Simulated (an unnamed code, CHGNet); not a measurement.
## 1T (CdI2-type) SnSe₂: equilibrium volume per atom by level of theory

No measured value is used here.

| level (code) | value (Å³/atom) |
|---|---|
| CHGNet-r²SCAN | 27.30 |
| LDA (unnamed code) | … |
| PBE (unnamed code) | … |
| PBEsol (unnamed code) | 25.90 |
| PBEsol+SOC (unnamed code) | 25.91 |
| PBE-D4 (unnamed code) | … |
| rVV10 (unnamed code) | 27.01 |
| r²SCAN (unnamed code) | 27.80 |
| r²SCAN+SOC (unnamed code) | 27.81 |
| r²SCAN+rVV10 (unnamed code) | 26.33 |
| HSE06 (unnamed code) | … |
| HSE06-D3(BJ) (unnamed code) | 24.62 |

Q: What belongs in the gaps?

A: 
- LDA (unnamed code), value (Å³/atom): 24.57
- PBE (unnamed code), value (Å³/atom): 30.40
- PBE-D4 (unnamed code), value (Å³/atom): 25.52
- HSE06 (unnamed code), value (Å³/atom): 29.26

LDA: LDA has no dispersion term either, though it tends to give short spacings of layers, chains or molecules. PBE, r²SCAN, r²SCAN+SOC, HSE06: the layers relax far apart, where the minimum can be shallow. PBE, PBEsol, PBEsol+SOC, r²SCAN, r²SCAN+SOC, HSE06: the cell comes from a level without a dispersion term, which matters for the spacing of layers, chains or molecules. Cutoffs and k meshes differ between the levels. The unnamed code's density-functional and Hartree–Fock values are scalar-relativistic unless marked +SOC, with PAW data made under PBE.

Machine-learned potentials (CHGNet-r²SCAN) are trained on DFT data: a solid inside that data is no test of them.
